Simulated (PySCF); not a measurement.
**Partial charges of `C=C[CH+]CCl`**

C4H6Cl (charge +1).
Geometry (PBE0-D3(BJ)/def2-SVP, Å), atoms numbered from 1 in this order:
```
atom  x, y, z in Å
C1     2.1527    0.3576    0.4009
C2     0.9097   -0.2019    0.3732
C3    -0.2073    0.6125    0.1137
C4    -1.5891    0.1244    0.0443
Cl5   -1.8441    0.6376    1.7535
H6     2.2966    1.4370    0.2796
H7     3.0501   -0.2560    0.5310
H8     0.7745   -1.2800    0.5052
H9    -0.0563    1.6902   -0.0327
H10   -2.2638    0.6887   -0.6106
H11   -1.7158   -0.9613   -0.0422
```

Density: PBE0/pcSseg-1 (PySCF); schemes: Mulliken, IAO, Hirshfeld and ESP-fitted. Geometry: PBE0-D3(BJ)/def2-SVP, one conformer, isolated ion.

**Question.** What partial charge does each atom carry?

**Answer.** In e:

```tsv
atom	environment	Mulliken	IAO	Hirshfeld	ESP-fitted
C1	carbon bonded to C and 2 H	+0.010	-0.074	+0.104	-0.040
C2	carbon bonded to 2 C and H	-0.108	-0.146	-0.004	-0.211
C3	carbon bonded to 2 C and H	-0.121	+0.083	+0.126	+0.223
C4	sp3 C–Cl carbon	-0.111	-0.232	+0.013	-0.264
Cl5	alkyl chlorine	+0.067	+0.116	+0.147	+0.091
H6	hydrogen on C1	+0.199	+0.202	+0.107	+0.185
H7	hydrogen on C1	+0.212	+0.220	+0.117	+0.212
H8	hydrogen on C2	+0.182	+0.196	+0.092	+0.204
H9	hydrogen on C3	+0.213	+0.210	+0.101	+0.141
H10	methylene hydrogen	+0.235	+0.219	+0.102	+0.233
H11	methylene hydrogen	+0.223	+0.207	+0.095	+0.225
```

Mean size of the charges over all atoms: ESP-fitted 0.184 e, IAO 0.173 e, Mulliken 0.153 e, Hirshfeld 0.092 e. Each set sums to the total charge, 1, to within 0.001 e. The Mulliken scheme gives each basis function's population to the atom it is centred on and halves the overlap population of two atoms between them.

Lowest charge. The schemes don't all agree: Mulliken C3 (-0.121); IAO C4 (-0.232); Hirshfeld C2 (-0.004); ESP-fitted C4 (-0.264).

Highest charge. The schemes don't all agree: Mulliken H10 (+0.235); IAO H7 (+0.220); Hirshfeld Cl5 (+0.147); ESP-fitted H10 (+0.233).

**Question.** How many electrons does the Hirshfeld scheme count on C2?

**Answer.** Z − q = 6 − (-0.004) = 6.004.

**Question.** Sum the charges by element, for elements with more than one atom.

**Answer.** 
```
element  atoms  Mulliken     IAO  Hirshfeld  ESP-fitted
      C      4    -0.331  -0.370     +0.238      -0.291
      H      6    +1.264  +1.254     +0.614      +1.200
```

The run behind these numbers computed NMR shieldings as well. On an Arm Neoverse V2 with one thread, no GPU, shared host, this took 7.3 s.
